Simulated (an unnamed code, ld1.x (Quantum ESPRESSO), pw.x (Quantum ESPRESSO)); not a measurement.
From atom to crystal: PAW potential for nitrogen

```json
{
  "Element": "nitrogen",
  "Generator": "ld1.x (Quantum ESPRESSO) 7.5",
  "Type": "PAW",
  "Functional": "PBEsol",
  "Relativity": "scalar-relativistic",
  "Frozen core": "[He]",
  "Valence charge": "5",
  "Reference configuration": "2s1 2p4",
  "Partial waves": "2s (bound): rcut 0.60, rcutus 0.75 bohr; 2s channel at 3.15 Ry: rcut 0.60, rcutus 0.75 bohr; 2p (bound): rcut 1.75, rcutus 2.30 bohr; 2p channel at 0.15 Ry: rcut 1.75, rcutus 2.30 bohr; 3d channel at 0.3 Ry: rcut 2.65, rcutus 2.80 bohr; 3d channel at 2.85 Ry: rcut 2.65, rcutus 2.80 bohr",
  "Local potential": "all-electron potential smoothed inside 0.75 bohr (lloc = -1)",
  "Core correction": "Bessel-smoothed model core inside 0.50 bohr",
  "Augmentation charge": "PSQ, radius 0.45 bohr"
}
```

Crystal test: fcc N in pw.x 7.5, no spin, 18³ k-points, Fermi–Dirac smearing 0.01 Ry, cutoffs 85/900 Ry. The reference is all-electron LAPW (unnamed code) with the same functional, mesh and smearing; V0 and B0 come from Birch–Murnaghan fits to the pressures at five volumes. Errors are pseudo minus all-electron; Δ is the rms difference of the E(V) curves that follow from these fits, minima aligned, over ±6 % about the mean V0. Mesh and smearing are coarse, so the numbers serve the comparison and aren't converged zero-temperature values; the lattice is a test structure that the element need not adopt. Spin polarisation is left out.

| V (Å³/atom) | P all-electron (GPa) | P pseudo (GPa) |
| --- | --- | --- |
| 6.854 | 12.37 | -19.84 |
| 7.035 | 6.08 | -23.01 |
| 7.215 | 0.53 | -25.75 |
| 7.395 | -4.34 | -28.13 |
| 7.576 | -8.63 | -30.19 |

All-electron: a0 = 3.070 Å (V0 = 7.23 Å³/atom), B0 = 205.4 GPa.

Pseudopotential: mean pressure error (GPa): -26.59. The pressure does not cross zero within the volumes sampled, so no fit is given. The largest radius (2.80 bohr) exceeds half the bond length (2.05 bohr), so the spheres overlap, which is one possible source of error among others. This is a poor potential for the solid. The logarithmic derivative shows an extra or strongly shifted pseudo pole above the reference energy (p near 0.37 Ry).

Problem. At the middle volume, how do free energy and pressure move when the wave cutoff is lowered (ecutrho held at 900 Ry)?

Solution.

| cutoff (Ry) | shift of F (meV/atom) | shift of P (GPa) |
| --- | --- | --- |
| 38 | +651.4 | -25.28 |
| 51 | +218.9 | -13.16 |
| 68 | +33.8 | -3.51 |

The run at the middle volume (195 k-points, 7 iterations) took about 20 s on one core of a shared host (Neoverse-V1, 32 threads, 247 GiB, load 17).
